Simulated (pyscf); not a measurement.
Optimised with ωB97X-D3(BJ)/def2-SVP in PySCF.

Problem. PBE/def2-TZVP puts the barrier of H₃C–BH–NH₂ + H₂ → H₂B–CH₃ + NH₃ (four-centre exchange; singlet surface; B–N, H–H broken, B–H, H–N formed) at 35.4 kcal/mol and the reaction energy at +31.2 kcal/mol, from the separated reactants. What do B3LYP-D3(BJ)/def2-TZVP, PBE0-D3(BJ)/def2-TZVP, ωB97M-D3(BJ)/def2-TZVP give on the same structures?

Solution. B3LYP-D3(BJ): ΔE‡ = 41.9 kcal/mol, ΔE = +30.8 kcal/mol; PBE0-D3(BJ): ΔE‡ = 36.2 kcal/mol, ΔE = +30.6 kcal/mol; ωB97M-D3(BJ): ΔE‡ = 40.5 kcal/mol, ΔE = +30.3 kcal/mol. PBE's barrier lies under all of them, by 0.7 to 6.5 kcal/mol. Its reaction energy lies over all of them, by 0.4 to 0.9 kcal/mol. On the product side the descent ends in an adduct with a B–N contact, 26.7 kcal/mol under the separated species and 37.5 kcal/mol under the saddle at ωB97X-D3(BJ)/def2-TZVP. What is counted as broken (B–N) persists as a longer contact in the product adduct; parting that adduct is a step of its own. At the saddle there is also a short B–H contact that neither side keeps. This saddle need not be the lowest between these sides.
